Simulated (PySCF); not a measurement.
C$_{2}$H$_{6}$S, charge -1, doublet, at the geometry of the source list (a state made from the parent by changing its charge; the spin is typed, not shown lowest); HF/6-31G*, IEF-PCM(dimethylsulfoxide) (PySCF).

Input for PySCF:
```python
from pyscf import gto, scf, solvent

mol = gto.M(
    atom='''
C     1.29300000    0.41710000    0.22150000
S     0.02680000    0.52700000   -1.07460000
C    -1.29150000   -0.40520000   -0.24540000
H     1.53740000   -0.62620000    0.40090000
H     2.16600000    0.94740000   -0.14280000
H     0.92390000    0.88610000    1.12960000
H    -0.95150000   -1.41780000   -0.04640000
H    -2.13930000   -0.42450000   -0.92220000
H    -1.56480000    0.09620000    0.67950000
''',
    basis='6-31g*',
    charge=-1,
    spin=1,
    verbose=4,
)

mf = scf.UHF(mol)
mf = mf.PCM()
mf.with_solvent.method = 'IEF-PCM'
mf.with_solvent.eps = 46.826
mf.kernel()
```

It wrote (shortened):

```
PySCF version 2.14.0

[INPUT] verbose = 4
[INPUT] num. atoms = 9
[INPUT] num. electrons = 35
[INPUT] charge = -1
[INPUT] spin (= nelec alpha-beta = 2S) = 1
[INPUT] symmetry False subgroup None
[INPUT] Mole.unit = angstrom
[INPUT] Symbol           X                Y                Z      unit          X                Y                Z       unit  Magmom
[INPUT]  1 C      1.293000000000   0.417100000000   0.221500000000 AA    2.443415879063   0.788204766556   0.418574336591 Bohr   0.0
[INPUT]  2 S      0.026800000000   0.527000000000  -1.074600000000 AA    0.050644660138   0.995885667646  -2.030699693458 Bohr   0.0
[INPUT]  3 C     -1.291500000000  -0.405200000000  -0.245400000000 AA   -2.440581289876  -0.765717025674  -0.463738790968 Bohr   0.0
[INPUT]  4 H      1.537400000000  -0.626200000000   0.400900000000 AA    2.905264943906  -1.183346499203   0.757591203338 Bohr   0.0
[INPUT]  5 H      2.166000000000   0.947400000000  -0.142800000000 AA    4.093146785808   1.790326530413  -0.269852890588 Bohr   0.0
[INPUT]  6 H      0.923900000000   0.886100000000   1.129600000000 AA    1.745917966486   1.674486318977   2.134634630309 Bohr   0.0
[INPUT]  7 H     -0.951500000000  -1.417800000000  -0.046400000000 AA   -1.798074407524  -2.679253699408  -0.087683292180 Bohr   0.0
[INPUT]  8 H     -2.139300000000  -0.424500000000  -0.922200000000 AA   -4.042691098282  -0.802188739878  -1.742705432074 Bohr   0.0
[INPUT]  9 H     -1.564800000000   0.096200000000   0.679500000000 AA   -2.957043439719   0.181791653183   1.284068901642 Bohr   0.0

nuclear repulsion = 110.892158845941
number of shells = 32
number of NR pGTOs = 129
number of NR cGTOs = 58
basis = 6-31g*
ecp = {}

******** <class 'pyscf.solvent._attach_solvent.PCMUHF'> ********
method = PCMUHF
initial guess = minao
damping factor = 0
level_shift factor = 0
DIIS = <class 'pyscf.scf.diis.CDIIS'>
diis_start_cycle = 1
diis_space = 8
diis_damp = 0
SCF conv_tol = 1e-09
SCF conv_tol_grad = None
SCF max_cycles = 50
direct_scf = True
direct_scf_tol = 1e-13
number electrons alpha = 18  beta = 17
******** <class 'pyscf.solvent.pcm.PCM'> (In testing) ********

WARN: PCM is an experimental feature. It is still in testing.
Features and APIs may be changed in the future.

lebedev_order = 29 (302 grids per sphere)
eps = 46.826
frozen = False
Set gradient conv threshold to 3.16228e-05
PCM E_diel = -0.000261527780620108
Solvent Energy = -0.000261527780620108
init E= -476.912657407521

PCM E_diel = -0.113432413270927
Solvent Energy = -0.113432413270927
cycle= 1 E= -476.615868381299  delta_E= 0.297  |g|= 0.246  |ddm|= 4.16
PCM E_diel = -0.105380015869069
Solvent Energy = -0.105380015869069
cycle= 2 E= -476.661324874783  delta_E= -0.0455  |g|= 0.0899  |ddm|= 0.836
PCM E_diel = -0.108137382976134
Solvent Energy = -0.108137382976134
cycle= 3 E= -476.667217810577  delta_E= -0.00589  |g|= 0.027  |ddm|= 0.348
PCM E_diel = -0.108268783187912
Solvent Energy = -0.108268783187912
cycle= 4 E= -476.668267697058  delta_E= -0.00105  |g|= 0.00659  |ddm|= 0.223
PCM E_diel = -0.108390309482822
Solvent Energy = -0.108390309482822
cycle= 5 E= -476.668371470644  delta_E= -0.000104  |g|= 0.00257  |ddm|= 0.103
PCM E_diel = -0.108433198710815
Solvent Energy = -0.108433198710815
cycle= 6 E= -476.668390001723  delta_E= -1.85e-05  |g|= 0.00102  |ddm|= 0.0516
PCM E_diel = -0.108431711067565
Solvent Energy = -0.108431711067565
cycle= 7 E= -476.668392712727  delta_E= -2.71e-06  |g|= 0.000436  |ddm|= 0.0152
PCM E_diel = -0.108431259410876
Solvent Energy = -0.108431259410876
cycle= 8 E= -476.668393148048  delta_E= -4.35e-07  |g|= 0.000197  |ddm|= 0.00351
PCM E_diel = -0.108433890580481
Solvent Energy = -0.108433890580481
cycle= 9 E= -476.668393231211  delta_E= -8.32e-08  |g|= 8.37e-05  |ddm|= 0.000961
PCM E_diel = -0.108436252424846
Solvent Energy = -0.108436252424846
cycle= 10 E= -476.668393245868  delta_E= -1.47e-08  |g|= 2.44e-05  |ddm|= 0.000445
PCM E_diel = -0.108436951008107
Solvent Energy = -0.108436951008107
cycle= 11 E= -476.668393247232  delta_E= -1.36e-09  |g|= 7e-06  |ddm|= 0.000154
PCM E_diel = -0.108437032689104
Solvent Energy = -0.108437032689104
cycle= 12 E= -476.668393247342  delta_E= -1.1e-10  |g|= 3.03e-06  |ddm|= 4.97e-05
PCM E_diel = -0.108437014420791
Solvent Energy = -0.108437014420791
Extra cycle  E= -476.668393247359  delta_E= -1.69e-11  |g|= 1.97e-06  |ddm|= 1.57e-05
converged SCF energy = -476.668393247359  <S^2> = 0.75826899  2S+1 = 2.008252
```
